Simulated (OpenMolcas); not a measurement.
# quartet SiH2F, step by step

Aim: the energy (UHF/STO-3G), then a single-point energy (CASSCF(3,3)/STO-3G), then a single-point energy (CASPT2(3,3)/STO-3G), then the energy (SC-NEVPT2(3,3)/STO-3G), then a single-point energy (MRCI(3,3)/STO-3G) of quartet SiH2F. 

The calculation is run with OpenMolcas 26.06.

2 further runs of the same task are left out: 1 that didn't finish, 1 set aside as unsound or not needed.

## Step 1: The molecule

SiH2F has 4 atoms, charge 0, and is taken as a quartet. As SMILES of the parent species, `F[SiH2]`. The shape is that of a GFN2-xTB optimisation. That shape belongs to the parent species and isn't relaxed for this state.

Bond lengths: F1–Si2 1.621 Å, Si2–H3 1.448 Å, Si2–H4 1.448 Å. Angles: F1–Si2–H3 104.7°, F1–Si2–H4 104.7°, H3–Si2–H4 120.2°.

## Step 2: The energy at UHF/STO-3G (run 1)

Contents of geom.xyz:

```xyz
4

F      1.205590     0.647540    -0.425510
Si    -0.122150    -0.264920    -0.246870
H     -1.219930     0.678520    -0.261640
H      0.136490    -1.061140     0.934020
```

Contents of step1.inp:

```
* FH2Si Hartree-Fock
&gateway
baslib=$CurrDir
coord=geom.xyz
basis=STO-3G
group=NoSym
&seward
&scf
uhf
spin=4
scramble=0.25
prorbitals=1 1
```

The basis set STO-3G is read from a file made from the Basis Set Exchange's data (not shown).

Command:

```sh
$ export MOLCAS_MEM=1860
$ pymolcas step1.inp > step1.log
```

Log:

```text
--- Start Module: gateway ---
[...]
--- Stop Module: gateway /rc=_RC_ALL_IS_WELL_ ---
--- Start Module: seward ---
[...]
      Basis functions           16
--- Stop Module: seward /rc=_RC_ALL_IS_WELL_ ---
--- Start Module: scf ---
[...]
       Convergence after  42 Iterations
[...]
::    Total SCF energy                               -384.3982899791
[...]
      Total spin, S                                     1.5011861569
[...]
      Total electronic charge=   25.000000
      Total            charge=   -0.000000
[...]
      Dipole Moment (debye):
      Origin of the operator (angstrom)=    0.3755    0.0920   -0.2922
                   X=  1.7842E+00               Y=  8.4634E-01               Z= -7.9263E-01           Total=  2.1279E+00
      Quadrupole Moment (debye*angstrom):
[...]
--- Stop Module: scf /rc=_RC_ALL_IS_WELL_ ---
[...]
```

Run time: 2 s. Hardware: 1 thread of Arm Neoverse V2, shared host; peak memory 0.37 GiB.

## Step 3: A single-point energy at CASSCF(3,3)/STO-3G (run 2)

geom.xyz is that of step 2.

Contents of step2.input:

```
* FH2Si CASSCF
>>> EXPORT MOLCAS_PRINT=2
&GATEWAY
BasLib = $CurrDir
Coord = geom.xyz
Basis = STO-3G
Group = NoSym
&SEWARD
&RASSCF
FileOrb = $CurrDir/step1.UnaOrb
Spin = 4
Nactel = 3 0 0
Inactive = 11
Ras2 = 3
OrbListing = Nothing
```

The basis set STO-3G is read from a file made from the Basis Set Exchange's data (not shown).

Command:

```sh
$ export MOLCAS_MEM=1860
$ pymolcas step2.input > step2.log
```

Log:

```text
--- Start Module: gateway ---
[...]
--- Stop Module: gateway /rc=_RC_ALL_IS_WELL_ ---
--- Start Module: seward ---
[...]
      Basis functions           16
--- Stop Module: seward /rc=_RC_ALL_IS_WELL_ ---
--- Start Module: rasscf ---
[...]
      Number of active orbitals                  3
[...]
      Spin quantum number                      1.5
[...]
      Active orbitals                            3
[...]
      Number of CSFs                             1
[...]
      Number of root(s) required                 1
[...]
      Convergence after 11 iterations
[...]
      printout of CI-coefficients larger than  0.05 for root  1
      energy=    -384.397335
      conf/sym  111     Coeff  Weight
             1  uuu   1.00000 1.00000
      Natural orbitals and occupation numbers for root  1
      sym 1:   1.000000   1.000000   1.000000
      ************************************************************************************************************************
      *                                                    Final results                                                     *
[...]
::    RASSCF root number  1 Total energy:   -384.39733513
[...]
      Total electronic charge=   25.000000
      Total            charge=   -0.000000
[...]
      Dipole Moment (debye):
      Origin of the operator (angstrom)=    0.3755    0.0920   -0.2922
                   X=  1.7701E+00               Y=  8.3825E-01               Z= -7.8842E-01           Total=  2.1113E+00
      Quadrupole Moment (debye*angstrom):
[...]
--- Stop Module: rasscf /rc=_RC_ALL_IS_WELL_ ---
[...]
```

Run time: 1.5 s. Hardware: 1 thread of Arm Neoverse V2, shared host; peak memory 0.37 GiB.

## Step 4: The energy at CASPT2(3,3)/STO-3G (run 3)

geom.xyz is that of step 3.

Contents of step3.inp:

```
&GATEWAY
 BASLIB=$CurrDir
 COORD=geom.xyz
 BASIS=STO-3G
 GROUP=NoSym

&SEWARD

&RASSCF
 FILEORB=$CurrDir/step2.RasOrb
 SPIN=4
 NACTEL=3 0 0
 INACTIVE=11
 RAS2=3
 ORBLISTING=Nothing

&CASPT2
 IMAGINARY=0.1
 FROZEN=6
```

The basis set STO-3G is read from a file made from the Basis Set Exchange's data (not shown).

Command:

```sh
$ export MOLCAS_MEM=1860
$ pymolcas step3.inp > step3.log
```

Log:

```text
--- Start Module: gateway ---
[...]
--- Stop Module: gateway /rc=_RC_ALL_IS_WELL_ ---
[...]
      Basis functions           16
[...]
--- Start Module: rasscf ---
[...]
      Number of active orbitals                  3
[...]
      Spin quantum number                      1.5
[...]
      Active orbitals                            3
[...]
      Number of CSFs                             1
[...]
      Number of root(s) required                 1
[...]
      Convergence after  4 iterations
[...]
      printout of CI-coefficients larger than  0.05 for root  1
      energy=    -384.397335
      conf/sym  111     Coeff  Weight
             1  uuu   1.00000 1.00000
      Natural orbitals and occupation numbers for root  1
      sym 1:   1.000000   1.000000   1.000000
      ************************************************************************************************************************
      *                                                    Final results                                                     *
[...]
::    RASSCF root number  1 Total energy:   -384.39733513
[...]
      Total electronic charge=   25.000000
      Total            charge=   -0.000000
[...]
      Dipole Moment (debye):
      Origin of the operator (angstrom)=    0.3755    0.0920   -0.2922
                   X=  1.7701E+00               Y=  8.3826E-01               Z= -7.8842E-01           Total=  2.1113E+00
      Quadrupole Moment (debye*angstrom):
[...]
--- Stop Module: rasscf /rc=_RC_ALL_IS_WELL_ ---
--- Start Module: caspt2 ---
[...]
 ###    WARNING: User changed nr of frozen orbitals.                         ###
 ###############################################################################
[...]
      E2 (Variational):          -0.0257243748
      Total energy:            -384.4230595048
[...]
      Reference weight:           0.98670
[...]
::    CASPT2 Root  1     Total energy:   -384.42305950
[...]
--- Stop Module: caspt2 /rc=_RC_ALL_IS_WELL_ ---
[...]
```

It took 1.4 s on 1 thread of Arm Neoverse V2, shared host; peak memory 0.37 GiB.

## Step 5: The energy at SC-NEVPT2(3,3)/STO-3G (run 4)

geom.xyz is that of step 4.

Contents of step4.inp:

```
>>> EXPORT MOLCAS_PRINT=2

&GATEWAY
 BASLIB
 $CurrDir
 COORD
 geom.xyz
 BASIS
 STO-3G
 GROUP
 NoSym

&SEWARD

&RASSCF
 FILEORB
 $CurrDir/step2.RasOrb
 SPIN
 4
 NACTEL
 3 0 0
 INACTIVE
 11
 RAS2
 3
 ORBLISTING
 Nothing

&CASPT2
 SC-NEVPT2
 FROZEN
 6
```

The basis set STO-3G is read from a file made from the Basis Set Exchange's data (not shown).

Command:

```sh
$ export MOLCAS_MEM=1860
$ pymolcas step4.inp > step4.log
```

Log:

```text
--- Start Module: gateway ---

                                              &GATEWAY

                       available to each process: 1.9 GB of memory, 1 thread

 Basis Set     1 Label: F.STO-3G
 Basis set is read from library:.
 basistype.tbl is not found

 Basis Set     2 Label: SI.STO-3G
 Basis set is read from library:.
 basistype.tbl is not found

 Basis Set     3 Label: H.STO-3G
 Basis set is read from library:.
 basistype.tbl is not found

++    Symmetry information:
      ---------------------

                    Character Table for C1

                             E
                    a        1  x, y, xy, Rz, z, xz, Ry, yz, Rx, I
--

++    Basis set information:
      ----------------------

      Basis set label: F.STO-3G.........

[... 193 lines left out ...]
                                         RASSCF iterations: Energy and convergence statistics
[... 19 lines left out ...]
      printout of CI-coefficients larger than  0.05 for root  1
[... 4 lines left out ...]
      Natural orbitals and occupation numbers for root  1
[... 10 lines left out ...]
      RASSCF energy for state  1                   -384.39733513
[... 13 lines left out ...]
      Von Neumann Entropy (Root   1) =  1.50000
[... 57 lines left out ...]
      Spin density orbitals for root   1 are written to the SPDORB.1 file
[... 74 lines left out ...]
 Compute H0 matrices for state    1
[... 4 lines left out ...]
********************************************************************************
  NEVPT2 EQUATION SOLUTION
--------------------------------------------------------------------------------
 ###############################################################################
 ###    Location: AixRd                                                      ###
 ###    File: LUCIEX                                                         ###
 ###    Premature abort while reading buffer from disk                       ###
 ###    End of file reached                                                  ###
 ###############################################################################

--- Stop Module: caspt2 /rc=-6 ---

.########################.
.# Non-zero return code #.
.########################.

    Timing: Wall=1.26 User=1.01 System=0.25
```

It took 1.4 s on 1 thread of Arm Neoverse V2, shared host; peak memory 0.37 GiB.

The run ended with an error.

## Step 6: A single-point energy at MRCI(3,3)/STO-3G (run 5)

geom.xyz is that of step 5.

Contents of step5.input:

```
* FH2Si MRCI

&GATEWAY
  BasLib=$CurrDir
  Coord=geom.xyz
  Basis=STO-3G
  Group=NoSym

&SEWARD

&RASSCF
  FileOrb=$CurrDir/step2.RasOrb
  Spin=4
  Nactel=3 0 0
  Inactive=11
  Ras2=3
  OrbListing=Nothing

&MOTRA
  LumOrb
  Frozen=6

&GUGA
  Electrons=13
  Spin=4
  Inactive=5
  Active=3
  CIAll=1

&MRCI
  SDCI
```

The basis set STO-3G is read from a file made from the Basis Set Exchange's data (not shown).

Command:

```sh
$ export MOLCAS_MEM=1860
$ pymolcas step5.input > step5.log
```

Log:

```text
--- Start Module: gateway ---
[...]
--- Stop Module: gateway /rc=_RC_ALL_IS_WELL_ ---
[...]
      Basis functions           16
[...]
      Number of active orbitals                  3
[...]
      Spin quantum number                      1.5
[...]
      Active orbitals                            3
[...]
      Number of CSFs                             1
[...]
      Number of root(s) required                 1
[...]
      Convergence after  4 iterations
[...]
      printout of CI-coefficients larger than  0.05 for root  1
      energy=    -384.397335
      conf/sym  111     Coeff  Weight
             1  uuu   1.00000 1.00000
      Natural orbitals and occupation numbers for root  1
      sym 1:   1.000000   1.000000   1.000000
      ************************************************************************************************************************
      *                                                    Final results                                                     *
[...]
::    RASSCF root number  1 Total energy:   -384.39733513
[...]
      Dipole Moment (debye):
      Origin of the operator (angstrom)=    0.3755    0.0920   -0.2922
                   X=  1.7701E+00               Y=  8.3826E-01               Z= -7.8842E-01           Total=  2.1113E+00
      Quadrupole Moment (debye*angstrom):
[...]
      *** WARNING: Default frozen orbitals is overwritten by user input.
      *** Default values:   3
[...]
--- Start Module: guga ---
[...]
--- Stop Module: guga /rc=_RC_ALL_IS_WELL_ ---
--- Start Module: mrci ---
[...]
       (But an ACPF correction will be computed)
       USE THE DEFAULT ACPF G-VALUE GFAC=  0.15384615384615385
[...]
                      CI ENERGY:  -384.43819644
[...]
                ACPF CORRECTION:    -0.00139192
[...]
      Total electronic charge=   25.000000
      Total            charge=   -0.000000
[...]
     ACPF CORRECTION:     -0.00139192
[...]
  CI State   1     Total energy:   -384.43819644     QDav:     -0.00165525     QACPF:     -0.00139192
[...]
--- Stop Module: mrci /rc=_RC_ALL_IS_WELL_ ---
[...]
```

Wall time 1.6 s (1 thread of Arm Neoverse V2, shared host); peak memory 0.37 GiB.

## Step 7: Summary of results

| quantity | value |
| --- | --- |
| run 1, UHF/STO-3G: total energy | -384.39829 Eh |
| run 1, UHF/STO-3G: dipole moment | 2.13 D |
| run 1, UHF/STO-3G: ⟨S²⟩ | 3.755 |
| run 2, CASSCF(3,3)/STO-3G: total energy | -384.39734 Eh |
| run 2, CASSCF(3,3)/STO-3G: dipole moment (CASSCF density) | 2.11 D |
| run 3, CASPT2(3,3)/STO-3G: total energy | -384.42306 Eh |
| run 3, CASPT2(3,3)/STO-3G: dipole moment (CASSCF density) | 2.11 D |
| run 5, MRCI(3,3)/STO-3G: total energy | -384.43820 Eh |
| run 5, MRCI(3,3)/STO-3G: dipole moment (CASSCF density) | 2.11 D |
| run 4, SC-NEVPT2(3,3)/STO-3G | no result (crashed) |

**Reading.** Mulliken charges (run 1, UHF/STO-3G) run from -0.18 on H3 to +0.20 on Si2; they depend strongly on the basis. Mulliken charges (run 2, CASSCF(3,3)/STO-3G) run from -0.18 on H3 to +0.20 on Si2; they depend strongly on the basis. Mulliken charges (run 5, MRCI(3,3)/STO-3G) of the CASSCF density run from -0.18 on H3 to +0.20 on Si2. 1 of the 5 runs did not end normally.
